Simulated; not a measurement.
The input, for the program:

```yaml
crystal:
  periodic: [false, false, false]
  atoms:
    - {symbol: N, position_ang: [0.000000, -0.463786, 1.211034]}
    - {symbol: Na, position_ang: [0.000000, 0.260947, -0.807327]}
    - {symbol: H, position_ang: [0.000000, 0.493091, 1.585099]}
basis:
  gaussian: {orbitals: 6-31G, fitting: {mean_field: def2-universal-jkfit}}
magnetization: {spin_polarized: true, initial_magnetization: 1}
correlation: {method: ccsd, electrons: all}
output: {forces: true}
```

```sh
$ dft run in.yaml --threads 1 --pin off --events-out ev --progress --plain --max-ram 2393MiB
```

Output:

```
207 factors; integrals over basis functions are off by at most 5.5e-2 eV
mean field evaluation 1: about -5896.7122 eV, gradient 1.9e1 eV
mean field evaluation 2: about -5897.9175 eV, gradient 1.2e1 eV
mean field evaluation 4: about -5898.5540 eV, gradient 4.4e-1 eV
mean field evaluation 8: about -5898.5845 eV, gradient 2.5e-1 eV
mean field evaluation 16: about -5898.7419 eV, gradient 2.4e-6 eV
mean field evaluation 32: about -5898.5845 eV, gradient 2.5e-1 eV
mean field evaluation 64: about -5898.5115 eV, gradient 8.6e-1 eV
mean field evaluation 96: about -5898.6192 eV, gradient 6.3e-1 eV
mean field evaluation 128: about -5897.5559 eV, gradient 2.1e0 eV
mean field evaluation 160: about -5898.0417 eV, gradient 1.3e0 eV
...
mean field evaluation 768: about -5898.6039 eV, gradient 6.5e-1 eV
mean field evaluation 800: about -5890.8437 eV, gradient 2.0e1 eV
mean field evaluation 832: about -5898.5406 eV, gradient 7.4e-1 eV
mean field evaluation 864: about -5898.0749 eV, gradient 1.1e0 eV
mean field -5898.74188295 eV, -216.7747658876 hartree, gradient 2.4e-6 eV, S^2 1.537466; 21 other end points of the search recorded, 0 dependent functions left out
determinant -5898.74188295 eV, -216.7747658876 hartree, with singles and doubles -5901.51483026 eV, -216.8766698215 hartree
determinant -5898.13645637 eV, -216.7525168711 hartree, with singles and doubles -5901.08231770 eV, -216.8607752781 hartree
determinant -5897.34362935 eV, -216.7233810156 hartree, with singles and doubles -5899.80517813 eV, -216.8138412648 hartree
determinant -5897.27503303 eV, -216.7208601472 hartree, with singles and doubles -5900.18436189 eV, -216.8277760108 hartree
determinant -5896.72461735 eV, -216.7006327442 hartree, with singles and doubles -5898.69938464 eV, -216.7732041036 hartree
determinant -5895.95096478 eV, -216.6722015366 hartree, with singles and doubles -5897.98089701 eV, -216.7468001699 hartree
determinant -5895.75412086 eV, -216.6649676561 hartree, with singles and doubles -5898.34026714 eV, -216.7600067787 hartree
determinant -5895.69967967 eV, -216.6629669792 hartree, with singles and doubles -5897.92400940 eV, -216.7447095891 hartree
determinant -5895.69038402 eV, -216.6626253704 hartree, with singles and doubles -5897.77310048 eV, -216.7391637886 hartree
determinant -5895.61261758 eV, -216.6597675064 hartree, with singles and doubles -5897.83126643 eV, -216.7413013476 hartree
determinant -5898.74188295 eV, -216.7747658876 hartree, with singles and doubles -5901.57396346 eV, -216.8788429266 hartree
determinant -5898.13645637 eV, -216.7525168711 hartree, with singles and doubles -5901.08666249 eV, -216.8609349463 hartree
reference -5898.74188295 eV, -216.7747658876 hartree; 10, 9 occupied and 14, 15 virtual orbitals, 207 factors
second order -1.94544723 eV of doubles, -0.00000000 eV of singles
cycle   1  -2.83207809 eV  change    2.4e-6 eV  update   4.7e-6
cycle   2  -2.83207529 eV  change    2.8e-6 eV  update   3.7e-6
cycle   3  -2.83207446 eV  change    8.4e-7 eV  update   2.0e-6
cycle   4  -2.83207524 eV  change   -7.9e-7 eV  update   1.2e-6
cycle   5  -2.83207573 eV  change   -4.9e-7 eV  update   6.1e-7
cycle   6  -2.83207588 eV  change   -1.5e-7 eV  update   3.6e-7
the calculation of the forces begins
Total energy: -5901.57395883 eV, -216.8788427566 hartree
Atom 0 at     0.000000    -0.463786     1.211034 Å, force    -0.000000    -1.142786    -0.055601 eV/Å
Atom 1 at     0.000000     0.260947    -0.807327 Å, force     0.000000     0.061025    -0.983328 eV/Å
Atom 2 at     0.000000     0.493091     1.585099 Å, force     0.000000     1.081761     1.038929 eV/Å
Dipole moment:    -0.000000     0.589080    -1.024712 e Å
```

Forces (eV/Å):
```
N    0.000 -1.143 -0.056
Na   0.000  0.061 -0.983
H    0.000  1.082  1.039
```

The T1 diagnostic is 0.111.

Ran on 1 thread of Arm Neoverse V1, shared host: 4.1 s wall, 0.08 GiB peak host memory.
